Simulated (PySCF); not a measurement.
# CH3N (methanimine): MP2/STO-6G

Aim: the vertical ionisation energy of CH3N (methanimine) at MP2/STO-6G, from 2 runs. The job is set up through a Python script.

The results are computed with PySCF 2.14.0.

8 further runs of the same task are left out: 8 set aside as unsound or not needed.

**1. Starting point**

CH3N has 5 atoms, charge 0, and is taken as a singlet. As SMILES, `C=N`. Geometry: relaxed at PBE0-D4/def2-TZVP.

Bond lengths: C1–N2 1.261 Å, C1–H3 1.096 Å, C1–H4 1.092 Å, N2–H5 1.021 Å. Angles: C1–N2–H5 111.0°, N2–C1–H3 124.9°, N2–C1–H4 118.8°, H3–C1–H4 116.3°.

**2. A single-point energy at MP2/STO-6G**

Input file job.py:

```python
# C=N
from pyscf import gto, scf, mp

mol = gto.Mole()
mol.atom = '''
C     -0.070298    -0.730379     0.071810
N      1.177677     1.236448    -0.426889
H     -2.060179    -0.757024     0.647609
H      0.864550    -2.564169    -0.068408
H      0.088250     2.815314    -0.224122
'''
mol.verbose = 4
mol.max_memory = 1860
mol.unit = 'bohr'
mol.spin = 0
mol.basis = 'sto-6g'
mol.build()

mf = scf.RHF(mol)
mf.conv_tol = 1e-10
mf.kernel()
if not mf.converged:
    mf = mf.newton().run(mf.mo_coeff, mf.mo_occ)

pt = mp.MP2(mf, frozen=2).run()
e_tot = pt.e_tot
print('E = %.10f Eh' % e_tot)
```

The run is started by

```bash
$ OMP_NUM_THREADS=1 python job.py
```

What it wrote:

```text
PySCF version 2.14.0

[INPUT] num. atoms = 5
[INPUT] num. electrons = 16
[INPUT] charge = 0
[INPUT] spin (= nelec alpha-beta = 2S) = 0
[INPUT] symmetry False subgroup None
[INPUT] Mole.unit = bohr
[INPUT] Symbol           X                Y                Z      unit          X                Y                Z       unit  Magmom
[INPUT]  1 C     -0.037200099573  -0.386499922135   0.038000215516 AA   -0.070298000000  -0.730379000000   0.071810000000 Bohr   0.0
[INPUT]  2 N      0.623199830225   0.654300104088  -0.225899930392 AA    1.177677000000   1.236448000000  -0.426889000000 Bohr   0.0
[INPUT]  3 H     -1.090199777216  -0.400599848920   0.342699924387 AA   -2.060179000000  -0.757024000000   0.647609000000 Bohr   0.0
[INPUT]  4 H      0.457500157701  -1.356899799748  -0.036199954645 AA    0.864550000000  -2.564169000000  -0.068408000000 Bohr   0.0
[INPUT]  5 H      0.046699888864   1.489800010384  -0.118600254866 AA    0.088250000000   2.815314000000  -0.224122000000 Bohr   0.0

nuclear repulsion = 33.0519189945502
number of shells = 9
number of NR pGTOs = 78
number of NR cGTOs = 13
basis = sto-6g
ecp = {}

******** <class 'pyscf.scf.hf.RHF'> ********
method = RHF
initial guess = minao
damping factor = 0
level_shift factor = 0
DIIS = <class 'pyscf.scf.diis.CDIIS'>
diis_start_cycle = 1
diis_space = 8
diis_damp = 0
SCF conv_tol = 1e-10
SCF conv_tol_grad = None
SCF max_cycles = 50
direct_scf = True
direct_scf_tol = 1e-13
Set gradient conv threshold to 1e-05
Initial guess from minao.
init E= -93.9323879546745
  HOMO = -0.239964452769719  LUMO = 0.14240825912788  gap/eV = 10.40489
cycle= 1 E= -93.6736600753983  delta_E= 0.259  |g|= 0.382  |ddm|= 2.72
  HOMO = -0.269159992290479  LUMO = 0.29690451658324  gap/eV = 15.40340
cycle= 2 E= -93.7115232391295  delta_E= -0.0379  |g|= 0.24  |ddm|= 0.684
  HOMO = -0.35058716113828  LUMO = 0.290934566252242  gap/eV = 17.45670
cycle= 3 E= -93.7261716017145  delta_E= -0.0146  |g|= 0.0302  |ddm|= 0.261
  HOMO = -0.361090637652687  LUMO = 0.290591083915602  gap/eV = 17.73316
cycle= 4 E= -93.7268003086457  delta_E= -0.000629  |g|= 0.0102  |ddm|= 0.081
  HOMO = -0.361920396057661  LUMO = 0.29156474447858  gap/eV = 17.78224
cycle= 5 E= -93.7268680074779  delta_E= -6.77e-05  |g|= 0.00241  |ddm|= 0.0279
  HOMO = -0.363073883349591  LUMO = 0.291220526202604  gap/eV = 17.80426
cycle= 6 E= -93.7268717053103  delta_E= -3.7e-06  |g|= 0.000166  |ddm|= 0.00745
  HOMO = -0.363066290844754  LUMO = 0.291255950514897  gap/eV = 17.80502
cycle= 7 E= -93.7268717187456  delta_E= -1.34e-08  |g|= 1.97e-05  |ddm|= 0.000413
  HOMO = -0.363062989046822  LUMO = 0.291246707339719  gap/eV = 17.80467
cycle= 8 E= -93.726871718988  delta_E= -2.42e-10  |g|= 3.24e-06  |ddm|= 6.39e-05
  HOMO = -0.363063719339189  LUMO = 0.291248431909493  gap/eV = 17.80474
cycle= 9 E= -93.7268717189959  delta_E= -7.9e-12  |g|= 4.33e-07  |ddm|= 1.11e-05
  HOMO = -0.36306372724555  LUMO = 0.29124814017593  gap/eV = 17.80473
Extra cycle  E= -93.7268717189957  delta_E= 1.42e-13  |g|= 1.57e-07  |ddm|= 9.41e-07
converged SCF energy = -93.7268717189957

******** <class 'pyscf.mp.mp2.RMP2'> ********
nocc = 6, nmo = 11
frozen orbitals 2
E(RMP2) = -93.8478269745035  E_corr = -0.120955255507834
E(SCS-RMP2) = -93.8561717920446  E_corr = -0.129300073048904
E_corr(same-spin) = -0.0182841156467268
E_corr(oppo-spin) = -0.102671139861107
E = -93.8478269745 Eh
```

It took 0.62 s on 1 thread of Arm Neoverse V2, shared host; peak memory 0.12 GiB.

**3. The doublet cation, same level**

Input file start.xyz:

```xyz
5
CH3N
C     -0.037200    -0.386500     0.038000
N      0.623200     0.654300    -0.225900
H     -1.090200    -0.400600     0.342700
H      0.457500    -1.356900    -0.036200
H      0.046700     1.489800    -0.118600
```

Input file job.py:

```python
from pyscf import gto, scf, mp

system = gto.M(
    atom='start.xyz',
    basis='sto-6g',
    spin=1,
    charge=1,
    verbose=3,
    max_memory=1860,
)

mf = scf.UHF(system)
mf.conv_tol = 1e-10
mf.kernel()
if not mf.converged:
    mf = mf.newton().run(mf.mo_coeff, mf.mo_occ)

pt = mp.MP2(mf, frozen=2).run()
energy = pt.e_tot
print('E(%s) = %.9f' % ('MP2', energy))
```

The run is started by

```bash
$ OMP_NUM_THREADS=1 python job.py
```

What it wrote:

```text
converged SCF energy = -93.445150134014  <S^2> = 0.98073137  2S+1 = 2.2187667
E(UMP2) = -93.5364310543523  E_corr = -0.0912809203382903
E(SCS-UMP2) = -93.5412914781304  E_corr = -0.0961413441163865
E(MP2) = -93.536431054
```

Run time: 0.64 s. Hardware: 1 thread of Arm Neoverse V2, shared host; peak memory 0.12 GiB.

**4. What came out**

Level: MP2/STO-6G, 2 core orbitals frozen.

```
                                                                  quantity         value
                                                singlet CH3N: total energy  -93.84783 Eh
                        singlet CH3N: dipole moment (Hartree–Fock density)        1.86 D
                         singlet CH3N: HOMO energy (Hartree–Fock orbitals)      -9.88 eV
                         singlet CH3N: LUMO energy (Hartree–Fock orbitals)       7.93 eV
                       singlet CH3N: HOMO–LUMO gap (Hartree–Fock orbitals)      17.80 eV
                 singlet CH3N: correlation energy (2 core orbitals frozen)    -121.0 mEh
                                              doublet cation: total energy  -93.53643 Eh
doublet cation: HOMO energy (Hartree–Fock orbitals) (highest over α and β)     -21.25 eV
 doublet cation: LUMO energy (Hartree–Fock orbitals) (lowest over α and β)      -5.81 eV
               doublet cation: correlation energy (2 core orbitals frozen)     -91.3 mEh
                         doublet cation: ⟨S²⟩ of the reference determinant         0.981
                        vertical ionisation energy (to the doublet cation)      8.474 eV
```

The vertical ionisation energy comes to 8.47 eV (195 kcal/mol). In a minimal basis such a difference can be off by several eV, whatever the method. Mulliken charges (singlet CH3N) of the mean-field density run from -0.30 on N2 to +0.17 on H5. ⟨S²⟩ (doublet cation) is 0.98 where a pure doublet has 0.75: the reference is spin-contaminated. Mulliken charges (doublet cation) of the mean-field density run from +0.03 on N2 to +0.38 on H5.
